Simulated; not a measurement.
in.yaml

```yaml
crystal:
  periodic: [false, false, false]
  atoms:
    - {symbol: N, position_ang: [0.000000, -0.127563, 1.043850]}
    - {symbol: S, position_ang: [0.000000, 0.030547, -0.502691]}
    - {symbol: H, position_ang: [0.000000, 0.800886, 1.486090]}
basis:
  gaussian: {orbitals: "6-31++G**"}
magnetization: {spin_polarized: true, initial_magnetization: 0}
correlation: {method: mp2, electrons: all}
```

```sh
$ dft run in.yaml --threads 1 --pin off --events-out ev --progress --plain --max-ram 2393MiB
```

Output:

```
429 factors; integrals over basis functions are off by at most 6.1e-4 eV
mean field evaluation 1: about -12311.0705 eV, gradient 1.5e1 eV
mean field evaluation 2: about -12311.1116 eV, gradient 1.5e1 eV
mean field evaluation 4: about -12312.1557 eV, gradient 1.8e0 eV
mean field evaluation 8: about -12312.1920 eV, gradient 2.7e-1 eV
mean field evaluation 16: about -12312.3344 eV, gradient 1.0e0 eV
mean field evaluation 32: about -12312.5244 eV, gradient 1.0e-3 eV
mean field evaluation 64: about -12312.4818 eV, gradient 4.7e-1 eV
mean field evaluation 96: about -12312.4546 eV, gradient 2.8e-2 eV
mean field evaluation 128: about -12312.4576 eV, gradient 1.1e-1 eV
mean field evaluation 160: about -12309.8868 eV, gradient 9.7e0 eV
mean field evaluation 192: about -12309.9679 eV, gradient 7.8e-1 eV
mean field evaluation 224: about -12312.3914 eV, gradient 3.7e-1 eV
mean field evaluation 256: about -12312.5232 eV, gradient 1.4e-1 eV
mean field -12312.52441346 eV, -452.4769264658 hartree, gradient 1.9e-6 eV, S^2 0.748084; 21 other end points of the search recorded, 0 dependent functions left out
reference -12312.52441346 eV, -452.4769264658 hartree; 12, 12 occupied and 36, 36 virtual orbitals, 429 factors
second order -7.54136430 eV of doubles, -0.00000000 eV of singles
Total energy: -12320.06577776 eV, -452.7540664920 hartree
```

Ran on 1 thread of Arm Neoverse V2, shared host: 2.5 s wall, 0.15 GiB peak host memory.
